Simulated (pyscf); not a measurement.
## Routes from H₂O (SMILES O) + O=Si(OH)–OH (SMILES O=[Si](O)O)

Candidate steps break at most two bonds and form at most two. Each was searched with GFN2-xTB (tblite) first. Structures and frequencies: ωB97X-D3(BJ)/def2-SVP in PySCF. Energies: ωB97M-D3(BJ)/def2-TZVP, eV, from the separated reactants, singlet surface; ΔG‡ with ideal gas, 1 atm, RRHO with modes under 100 cm⁻¹ raised to 100, one conformer, R ln 2 for chiral ones without a mode under 150 cm⁻¹.

```tsv
products	type	ΔE‡	ΔE	ΔG‡ 298 K	ΔG‡ 900 K	ν‡ (cm⁻¹)
HO–Si(OH)(OH)–OH	addition across a multiple bond or ene-type step	-0.80	-3.02	-0.38	0.53	713i
O=Si(OH)–OH + H₂O	four-centre exchange	-0.13	0.00	–	–	1194i
```

A dash marks a saddle under its separated products, whose escape then sets the rate. Where ΔG‡ is negative, the meeting of the reactants limits the rate, not the saddle, and ΔG‡ can't be used for a rate constant. Row 1: On the reactant side the descent ends in an adduct with a O–Si contact, 0.94 eV under the separated species and 0.12 eV under the saddle at ωB97X-D3(BJ)/def2-TZVP. Row 2: On the reactant side the descent ends in an adduct with a O–Si contact, 0.88 eV under the separated species and 0.74 eV under the saddle at ωB97X-D3(BJ)/def2-TZVP. On the product side the descent ends in an adduct with a O–Si contact, 0.88 eV under the separated species and 0.74 eV under the saddle at ωB97X-D3(BJ)/def2-TZVP. 

Plain bond fissions and candidates not yet searched are not listed, and one of them may be faster. Each barrier is that of the saddle found; lower ones may exist.
